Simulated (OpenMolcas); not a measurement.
# quartet MgH, step by step, part 2 of 2

OpenMolcas 26.06.

### Step 5. The energy at SC-NEVPT2(3,3)/pcseg-0 (run 4)

step4.inp

```
&GATEWAY
 BasLib=$CurrDir
 Coord
 2
 angstrom
 Mg      -0.742670       0.243830      -0.385720
 H        0.742670      -0.243830       0.385720
 Basis=pcseg-0
 Group=NoSym

&SEWARD

&RASSCF
 FileOrb=$CurrDir/step2.RasOrb
 Spin=4
 Nactel=3 0 0
 Inactive=5
 Ras2=3
 OrbListing=Nothing
 OrbAppear=Compact

&CASPT2
 SC-NEVPT2
 Frozen=1
```

The basis set pcseg-0 is read from a file made from the Basis Set Exchange's data (not shown).

Run with:

```
$ export MOLCAS_MEM=1860
$ pymolcas step4.inp > step4.log
```

Output:

```text
--- Start Module: gateway ---

                                              &GATEWAY

                       available to each process: 1.9 GB of memory, 1 thread

 Basis Set     1 Label: MG.PCSEG-0
 Basis set is read from library:.
 basistype.tbl is not found

 Basis Set     2 Label: H.PCSEG-0
 Basis set is read from library:.
 basistype.tbl is not found

++    Symmetry information:
      ---------------------

                    Character Table for C1

                             E
                    a        1  x, y, xy, Rz, z, xz, Ry, yz, Rx, I
--

++    Basis set information:
      ----------------------

      Basis set label: MG.PCSEG-0.........

      Electronic valence basis set:
      ------------------
      Associated Effective Charge  12.000000 au
      Associated Actual Charge     12.000000 au
      Nuclear Model: Point charge

      Shell  nPrim  nBasis  Cartesian Spherical Contaminant
         s       9       4        X
         p       5       2        X

      Basis set label: H.PCSEG-0.........

      Electronic valence basis set:
      ------------------
      Associated Effective Charge   1.000000 au
      Associated Actual Charge      1.000000 au
      Nuclear Model: Point charge

      Shell  nPrim  nBasis  Cartesian Spherical Contaminant
         s       3       2        X
--

++    Molecular structure info:
      -------------------------

                    ************************************************
                    **** Cartesian Coordinates / bohr, angstrom ****
                    ************************************************

     Center  Label                x              y              z                     x              y              z
        1      MG1             -1.403443       0.460772      -0.728905             -0.742670       0.243830      -0.385720
        2      H2               1.403443      -0.460772       0.728905              0.742670      -0.243830       0.385720
--

            Nuclear Potential Energy              3.64254651 au

--- Stop Module: gateway /rc=_RC_ALL_IS_WELL_ ---

--- Start Module: seward ---

                                              &SEWARD

                       available to each process: 1.9 GB of memory, 1 thread

               SEWARD will generate:
                  Multipole Moment integrals up to order  2
                  Kinetic Energy integrals
                  Nuclear Attraction integrals (point charge)
                  One-Electron Hamiltonian integrals
                  Velocity integrals
                  Orbital angular momentum around ( -1.2903   0.4236  -0.6701 )
                  Velocity quadrupole around ( -1.2903   0.4236  -0.6701 )
                  Two-Electron Repulsion integrals

                   Integrals are discarded if absolute value <: 1.00E-14
                   Integral cutoff threshold is set to       <: 1.00E-16

            Nuclear Potential Energy              3.64254651 au

      Basis set specifications :
      Symmetry species         a
      Basis functions           12

--- Stop Module: seward /rc=_RC_ALL_IS_WELL_ ---

--- Start Module: rasscf ---

                                              &RASSCF

                       available to each process: 1.9 GB of memory, 1 thread

      Header of the ONEINT file:
      --------------------------

      OrdInt status: non-squared

      Cartesian coordinates in angstrom:
      -----------------------------------------------------
      No.  Label        X            Y            Z
      -----------------------------------------------------
       1   MG1       -0.74267000   0.24383000  -0.38572000
       2   H2         0.74267000  -0.24383000   0.38572000
      -----------------------------------------------------
      Nuclear repulsion energy =    3.64254651

++    Wave function specifications:
      -----------------------------

      Number of closed shell electrons          10
      Number of electrons in active shells       3
      Max number of holes in RAS1 space          0
      Max nr of electrons in RAS3 space          0
      Number of inactive orbitals                5
      Number of active orbitals                  3
      Number of secondary orbitals               4
      Spin quantum number                      1.5
      State symmetry                             1
--

++    Orbital specifications:
      -----------------------

      Symmetry species                           1
                                                 a
      Frozen orbitals                            0
      Inactive orbitals                          5
      Active orbitals                            3
      RAS1 orbitals                              0
      RAS2 orbitals                              3
      RAS3 orbitals                              0
      Secondary orbitals                         4
      Deleted orbitals                           0
      Number of basis functions                 12
--

++    CI expansion specifications:
      ----------------------------

      Number of CSFs                             1
      Number of determinants                     1
      Number of root(s) required                 1
      Root chosen for geometry opt.              1
      CI root used                               1

      highest root included in the CI            1
      max. size of the explicit Hamiltonian      1
--

++    Optimization specifications:
      ----------------------------

      RASSCF algorithm: Conventional
      Maximum number of macro iterations       200
      Maximum number of SX iterations          100
      Threshold for RASSCF energy            1.000E-08
      Threshold for max MO rotation          1.000E-01
      Threshold for max BLB element          1.000E-04
      Level shift parameter                  5.000E-01
      Make Quasi-Newton update
--

      The MO-coefficients are taken from the file:
      step2.RasOrb
      Title: RASSCF average (pseudo-natural) orbitals

      Total molecular charge    0.00

      ************************************************************************************************************************
      *                                            Wave function control section                                             *
      ************************************************************************************************************************

                                         RASSCF iterations: Energy and convergence statistics
                                         ----------------------------------------------------

          iter iter root      energy       change     param      element    value   shift minimum  type update hh:mm:ss
 Nr of preliminary CI iterations:   1
        1   1    3    1  -199.65303074    0.00E+00  -6.86E-06    7  10 1  4.65E-06   0.42   0.00    SX    NO    0:00:00
        2   1    3    1  -199.65303074   -1.20E-10   4.68E-06    7  10 1  3.37E-06   0.42   0.00    SX    NO    0:00:00
        3   1    3    1  -199.65303074   -5.50E-11  -3.40E-06    7  10 1  2.45E-06   0.42   0.00    SX    NO    0:00:00
        4   1    2    1  -199.65303074   -2.69E-11  -2.46E-06    7  10 1  1.77E-06   0.42   0.00    SX    NO    0:00:00
      Convergence after  4 iterations
        5   1    2    1  -199.65303074   -1.27E-11  -2.46E-06    7  10 1  1.29E-06   0.42   0.00    SX    NO    0:00:00

      ************************************************************************************************************************
                                                      Wave function printout:
                       occupation of active orbitals, and spin coupling of open shells (u,d: Spin up or down)
      ************************************************************************************************************************

      Note: transformation to natural orbitals
      has been made, which may change the order of the CSFs.

      printout of CI-coefficients larger than  0.05 for root  1
      energy=    -199.653031
      conf/sym  111     Coeff  Weight
             1  uuu   1.00000 1.00000

      Natural orbitals and occupation numbers for root  1
      sym 1:   1.000000   1.000000   1.000000

      ************************************************************************************************************************
      *                                                    Final results                                                     *
      ************************************************************************************************************************

++    Final optimization conditions:
      ------------------------------

      Average CI energy                            -199.65303074
      RASSCF energy for state  1                   -199.65303074
      Super-CI energy                                -0.00000000
      RASSCF energy change                           -0.00000000
      Max change in MO coefficients               3.777E-06
      Max non-diagonal density matrix element    -2.463E-06
      Maximum BLB matrix element                  1.288E-06
      (orbital pair   7,  10 in symmetry   1)
      Norm of electronic gradient            1.637E-06
--

      Final state energy(ies):
      ------------------------

::    RASSCF root number  1 Total energy:   -199.65303074
      Von Neumann Entropy (Root   1) =  1.50000

      Mulliken population analysis for root number:  1
      -----------------------------------------------

++    Molecular charges:
      ------------------

      Mulliken charges per centre
      ---------------------------

                MG1     H2
      Total   12.0859  0.9141

      N-E     -0.0859  0.0859

      Total electronic charge=   13.000000

      Total            charge=   -0.000000
--

      Expectation values of various properties for root number:  1
      -----------------------------------------------------------

++    Molecular properties:
      ---------------------

      Charge (e):
                      =   -0.0000
      Dipole Moment (debye):
      Origin of the operator (angstrom)=   -0.6828    0.2242   -0.3546
                   X=  1.7234E+00               Y= -5.6583E-01               Z=  8.9503E-01           Total=  2.0227E+00
      Quadrupole Moment (debye*angstrom):
      Origin of the operator (angstrom)=   -0.6828    0.2242   -0.3546
                  XX= -1.1813E+01              XY= -1.8042E+00              XZ=  1.2198E+00              YY= -1.3973E+01
                  YZ=  1.3331E+00              ZZ= -1.2093E+01
      In traceless form (debye*angstrom)
                  XX=  1.2203E+00              XY= -2.7063E+00              XZ=  1.8296E+00              YY= -2.0206E+00
                  YZ=  1.9996E+00              ZZ=  8.0033E-01
--

      Mulliken spin population analysis for root number:  1
      ---------------------------------------------------

++    Molecular charges:
      ------------------

      Mulliken spin population per centre
      ---------------------------

                MG1     H2
      Total    2.0857  0.9143

      Total electronic spin=    3.000000
--

      Average orbitals are written to the RASORB file
      Natural orbitals for root   1 are written to the RASORB.1 file
      Spin density orbitals for root   1 are written to the SPDORB.1 file

--- Stop Module: rasscf /rc=_RC_ALL_IS_WELL_ ---

--- Start Module: caspt2 ---

                                              &CASPT2

                       available to each process: 1.9 GB of memory, 1 thread

 ###############################################################################
 ###    WARNING: User changed nr of frozen orbitals.                         ###
 ###############################################################################

++    Wave function specifications:
      -----------------------------

      Number of closed shell electrons           8
      Number of electrons in active shells       3
      Max number of holes in RAS1 space          0
      Max number of electrons in RAS3 space      0
      Number of inactive orbitals                4
      Number of active orbitals                  3
      Number of secondary orbitals               4
      Spin quantum number                      1.5
      State symmetry                             1
      Number of CSFs                             1
      Number of CASSCF root(s) available         1
      NEVPT2 state passed to geometry opt.       1
      A file JOBMIX will be created
      This is a high spin open shell RHF reference function
--

++    Orbital specifications:
      -----------------------

      Symmetry species                           1
                                                 a
      Frozen orbitals                            1
      Inactive orbitals                          4
      Active orbitals                            3
      Secondary orbitals                         4
      Deleted orbitals                           0
      Number of basis functions                 12
--

++    NEVPT2 specifications:
      ----------------------

      Type of calculation                        SS-NEVPT2
      Internal contraction for energies          partially and strongly contracted
                                                 (PC-NEVPT2 and SC-NEVPT2)
      Denominator threshold for SC-NEVPT2        1.00E-09
      Fock operator                              state-specific
      0th-order Hamiltonian                      DYALL
      IPEA shift                                 0.00
      Real shift                                 0.00
      Imaginary shift                            0.00
      The input orbitals will be transformed to quasi-canonical
--

--------------------------------------------------------------------------------
 Estimated memory requirements:
  POLY3 :                   250087
  RHS:                      250989
  SIGMA :                   251152
  PRPCTL:                        0
 Available workspace:    232491943

++ NEVPT2 computation for group   1

********************************************************************************
 Multi-State initialization phase begins for group   1
--------------------------------------------------------------------------------
********************************************************************************
 Compute H0 matrices for state    1
--------------------------------------------------------------------------------
--------------------------------------------------------------------------------
 H0 matrices have been computed.

********************************************************************************
  NEVPT2 EQUATION SOLUTION
--------------------------------------------------------------------------------
 ###############################################################################
 ###    Location: AixRd                                                      ###
 ###    File: LUCIEX                                                         ###
 ###    Premature abort while reading buffer from disk                       ###
 ###    End of file reached                                                  ###
 ###############################################################################

--- Stop Module: caspt2 /rc=-6 ---

.########################.
.# Non-zero return code #.
.########################.

    Timing: Wall=1.53 User=1.09 System=0.41
```

Run time: 1.8 s. Hardware: 1 thread of Arm Neoverse V1, shared host; peak memory 0.37 GiB.

The run ended with an error.

### Step 6. The energy at MRCI(3,3)/pcseg-0 (run 5)

step5.inp

```
&GATEWAY
BasLib=$CurrDir
Coord
2
angstrom
Mg      -0.742670       0.243830      -0.385720
H        0.742670      -0.243830       0.385720
Basis=pcseg-0
Group=NoSym
&SEWARD
&RASSCF
FileOrb=$CurrDir/step2.RasOrb
Spin=4
Nactel=3 0 0
Inactive=5
Ras2=3
OrbListing=Nothing
OrbAppear=Compact
&MOTRA
LumOrb
Frozen=1
&GUGA
Electrons=11
Spin=4
Inactive=4
Active=3
CIAll=1
&MRCI
SDCI
```

The basis set pcseg-0 is read from a file made from the Basis Set Exchange's data (not shown).

Run with:

```
$ export MOLCAS_MEM=1860
$ pymolcas step5.inp > step5.log
```

Output, shortened:

```text
--- Start Module: gateway ---
[...]
--- Stop Module: gateway /rc=_RC_ALL_IS_WELL_ ---
[...]
      Basis functions           12
[...]
      Number of active orbitals                  3
[...]
      Spin quantum number                      1.5
[...]
      Active orbitals                            3
[...]
      Number of CSFs                             1
[...]
      Number of root(s) required                 1
[...]
      Convergence after  4 iterations
[...]
      printout of CI-coefficients larger than  0.05 for root  1
      energy=    -199.653031
      conf/sym  111     Coeff  Weight
             1  uuu   1.00000 1.00000
      Natural orbitals and occupation numbers for root  1
      sym 1:   1.000000   1.000000   1.000000
      ************************************************************************************************************************
      *                                                    Final results                                                     *
[...]
::    RASSCF root number  1 Total energy:   -199.65303074
[...]
      Dipole Moment (debye):
      Origin of the operator (angstrom)=   -0.6828    0.2242   -0.3546
                   X=  1.7234E+00               Y= -5.6583E-01               Z=  8.9503E-01           Total=  2.0227E+00
      Quadrupole Moment (debye*angstrom):
[...]
      *** WARNING: Default frozen orbitals is overwritten by user input.
      *** Default values:   2
[...]
--- Start Module: guga ---
[...]
--- Stop Module: guga /rc=_RC_ALL_IS_WELL_ ---
--- Start Module: mrci ---
[...]
       (But an ACPF correction will be computed)
       USE THE DEFAULT ACPF G-VALUE GFAC=  0.18181818181818182
[...]
                      CI ENERGY:  -199.65585602
[...]
                ACPF CORRECTION:    -0.00000179
[...]
      Total electronic charge=   13.000000
      Total            charge=   -0.000000
[...]
     ACPF CORRECTION:     -0.00000179
[...]
  CI State   1     Total energy:   -199.65585602     QDav:     -0.00000219     QACPF:     -0.00000179
[...]
--- Stop Module: mrci /rc=_RC_ALL_IS_WELL_ ---
[...]
```

Run time: 1.9 s. Hardware: 1 thread of Arm Neoverse V1, shared host; peak memory 0.37 GiB.

### Step 7. Summary of results

The summary covers parts 1 to 2.

```
                                                  quantity                value
                          run 1, UHF/pcseg-0: total energy        -199.65307 Eh
                         run 1, UHF/pcseg-0: dipole moment               2.02 D
    run 1, UHF/pcseg-0: HOMO energy (highest over α and β)             -3.07 eV
     run 1, UHF/pcseg-0: LUMO energy (lowest over α and β)             -0.87 eV
                                  run 1, UHF/pcseg-0: ⟨S²⟩                3.750
                  run 2, CASSCF(3,3)/pcseg-0: total energy        -199.65303 Eh
run 2, CASSCF(3,3)/pcseg-0: dipole moment (CASSCF density)               2.02 D
                  run 3, CASPT2(3,3)/pcseg-0: total energy        -199.65577 Eh
run 3, CASPT2(3,3)/pcseg-0: dipole moment (CASSCF density)               2.02 D
                    run 5, MRCI(3,3)/pcseg-0: total energy        -199.65586 Eh
  run 5, MRCI(3,3)/pcseg-0: dipole moment (CASSCF density)               2.02 D
                             run 4, SC-NEVPT2(3,3)/pcseg-0  no result (crashed)
```

In words: 1 of the 5 runs did not end normally.
